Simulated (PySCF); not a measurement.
A series of substituents X on one scaffold: CF3-X. Isolated molecules, 0 K electronic values unless said otherwise. Strings in code marks are SMILES.

The HOMO–LUMO gap from two functionals at the same geometries (B3LYP-D3(BJ)/def2-TZVP), both in PySCF: PBE-D3(BJ)/def2-TZVP and ωB97X-D3(BJ)/def2-TZVP. 

```
species                        ωB97X-D3(BJ)/def2-TZVP (eV)
-----------------------------  ---------------------------
X = H (`FC(F)F`)                                     17.87
X = methyl (`C(F)(C)(F)F`)                           16.73
X = fluoro (`FC(F)(F)F`)                             19.98
X = chloro                                           14.96
X = bromo (`FC(F)(F)Br`)                             12.90
X = hydroxy (`OC(F)(F)F`)                            15.82
X = germyl                                           14.21
X = selanyl (`FC(F)(F)[SeH]`)                        11.36
```

Problem. What does PBE-D3(BJ)/def2-TZVP give for each?

Solution. 
- X = H (`FC(F)F`): 10.58
- X = methyl (`C(F)(C)(F)F`): 9.75
- X = fluoro (`FC(F)(F)F`): 11.99
- X = chloro: 7.23
- X = bromo (`FC(F)(F)Br`): 5.69
- X = hydroxy (`OC(F)(F)F`): 8.35
- X = germyl: 7.45
- X = selanyl (`FC(F)(F)[SeH]`): 4.59
Over these rows, drawn at random from the members with no instability flagged (it was tested for open shells, ions and some series alone), PBE minus ωB97X-D3(BJ): mean -7.27 eV, from -7.99 eV to -6.76 eV.
